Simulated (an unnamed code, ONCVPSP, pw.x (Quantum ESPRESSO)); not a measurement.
What a changed setting does to a pw.x run (fcc Pa)

Potential: optimised norm-conserving Vanderbilt (ONCV), ONCVPSP 4.0.1.1 (patched build), PBEsol; core [Xe] 4f14 5d10, reference 5f2 6s2 6p6 6d1 7s2; waves: 6s+7s: rc 2.84 bohr, ncon 4, nbas 8, qcut 4.7 1/bohr, 2 projectors; 6p: rc 2.68 bohr, ncon 3, nbas 8, qcut 5 1/bohr, 2 projectors, debl 0.4 Ha; 6d: rc 3.70 bohr, ncon 3, nbas 8, qcut 5.4 1/bohr, 3 projectors, debl 3.1 Ha; 5f: rc 2.14 bohr, ncon 5, nbas 10, qcut 8.1 1/bohr, 2 projectors, debl 0.5 Ha; local part: polynomial inside 2.14 bohr (lpopt 5, dvloc0 -1 Ha); core correction: Teter function, fcfact 3.5, rcfact 1.45. In the p channel the program set the typed energies aside and used -0.824, 0.250 Ha.

The reference run (k-mesh 12³, cutoffs 70/280 Ry, Fermi–Dirac 0.01 Ry, mixing_beta 0.4, conv_thr 1e-9, no spin) gives -3.88 GPa at 25.207 Å³/atom, where all-electron LAPW gives -4.48 GPa. This run, with its own iteration cap, changes k-mesh points per axis to 20.

```
&control
  calculation='scf', prefix='x', pseudo_dir='./', outdir='./tmp', tstress=.true., disk_io='none'
/
&system
  ibrav=0, nat=1, ntyp=1, ecutwfc=70, ecutrho=280, nbnd=14,
  occupations='smearing', smearing='fd', degauss=0.01
/
&electrons
  conv_thr=1e-09, mixing_beta=0.4, electron_maxstep=70
/
ATOMIC_SPECIES
Pa 1.0 Pa.UPF
CELL_PARAMETERS angstrom
  0.00000000 2.32718221 2.32718221
  2.32718221 0.00000000 2.32718221
  2.32718221 2.32718221 0.00000000
ATOMIC_POSITIONS crystal
Pa 0.0000 0.0000 0.0000
K_POINTS automatic
20 20 20 0 0 0
```

```bash
pw.x < Pa.scf.in > Pa.scf.out
```

Task: How does the run end?

Result: It converges in 11 iterations; the free energy moves by +2.1 meV/atom and the pressure by -0.01 GPa.

```
Message from routine setup:
     using ibrav=0 with symmetry is DISCOURAGED, use correct ibrav instead
     lattice parameter (alat)  =       6.2193  a.u.
     unit-cell volume          =     170.1053 (a.u.)^3
     number of electrons       =        13.00
     number of Kohn-Sham states=           14
     kinetic-energy cutoff     =      70.0000  Ry
     charge density cutoff     =     280.0000  Ry
     scf convergence threshold =      1.0E-09
     Exchange-correlation= PBESOL
     number of k points=   256  Fermi-Dirac smearing, width (Ry)=  0.0100
     iteration #  1     ecut=    70.00 Ry     beta= 0.40
     total energy              =     -95.46415839 Ry
     estimated scf accuracy    <       0.41506369 Ry
     iteration #  2     ecut=    70.00 Ry     beta= 0.40
     total energy              =     -95.53220313 Ry
     estimated scf accuracy    <       0.00293952 Ry
     iteration #  3     ecut=    70.00 Ry     beta= 0.40
     total energy              =     -95.53368798 Ry
     estimated scf accuracy    <       0.00092646 Ry
     [... 5 iterations left out ...]
     iteration #  9     ecut=    70.00 Ry     beta= 0.40
     total energy              =     -95.53404883 Ry
     estimated scf accuracy    <       0.00000001 Ry
     iteration # 10     ecut=    70.00 Ry     beta= 0.40
     total energy              =     -95.53404883 Ry
     estimated scf accuracy    <          1.5E-09 Ry
     iteration # 11     ecut=    70.00 Ry     beta= 0.40
     the Fermi energy is    19.9932 ev
!    total energy              =     -95.53404883 Ry
     estimated scf accuracy    <          5.2E-11 Ry
     smearing contrib. (-TS)   =      -0.00840208 Ry
     The total energy is F=E-TS. E is the sum of the following terms:
     one-electron contribution =       6.37062306 Ry
     hartree contribution      =       7.02150079 Ry
     xc contribution           =     -20.82226976 Ry
     ewald contribution        =     -88.09550084 Ry
     convergence has been achieved in  11 iterations
          total   stress  (Ry/bohr**3)                   (kbar)     P=      -38.94
     Message from routine punch:
     Nothing written, as per user request (disk_io='none')
```

The run took about 60 s on one core of a shared host (Intel(R) Xeon(R) 6975P-C, 192 threads, 378 GiB, load 51).

The version of Quantum ESPRESSO was 7.5.
